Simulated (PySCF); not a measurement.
Gas-phase reaction: 3 CHF₃ + C₃H₈ = 3 CH₃CF₃ + H₂

Computed with PySCF (xtb for GFN2) and rigid-rotor harmonic-oscillator thermochemistry at 1 bar. † marks an energy on the PBE0/def2-TZVP geometry and frequencies; other levels use their own. CCSD(T) freezes the core. All species are closed-shell singlets. CCSD(T) isn't extrapolated to the basis-set limit.

```tsv
level	ΔH°(298 K), kJ
CCSD(T)/def2-TZVPP†	-56
GFN2-xTB	-60
M06-2X/def2-TZVP†	(withheld)
PBE0/def2-QZVP†	(withheld)
LDA/def2-TZVP†	-81
```

### Question
Some entries are withheld; supply them.

### Answer

- M06-2X/def2-TZVP†, ΔH°(298 K), kJ: -68
- PBE0/def2-QZVP†, ΔH°(298 K), kJ: -54
